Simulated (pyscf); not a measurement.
A first-order saddle from PySCF, ωB97X-D3(BJ)/def2-SVP:

```xyz
11

C     -1.6287     1.1070    -0.8015
C     -0.3699     0.7500    -0.0030
Zn    -0.6727    -1.3165     0.5692
H     -1.8330     0.3673    -1.5940
H     -2.5222     1.1389    -0.1526
H     -1.5582     2.0936    -1.2911
H     -0.0912     1.5895     0.6605
H      0.5077     0.6059    -0.6587
H     -0.7598    -2.6997    -0.0756
H     -0.6211     0.1073     1.3607
H     -0.8752    -0.5612     2.1808
```
Charge 0, spin multiplicity 1.

Surface: singlet, charge 0. Lowest wavenumbers (cm⁻¹): 1576i, 112, 144, 207, 392.

Q: Name the species on either side of this saddle.

A: H₃C–CH₂–ZnH + H₂ ⇌ H₃C–CH₃ + ZnH₂, a four-centre exchange read from left to right: C–Zn, H–H broken and C–H, H–Zn formed. At ωB97M-D3(BJ)/def2-TZVP it lies +164.9 kJ/mol from the left side and +221.6 kJ/mol from the right (each side as separated species at their lowest minima found). At the saddle there is also a short H–Zn contact that neither side keeps. A second saddle located between these sides lies higher; a lower one than either may still exist. Elements up to Kr have no core potential and no relativistic terms here.
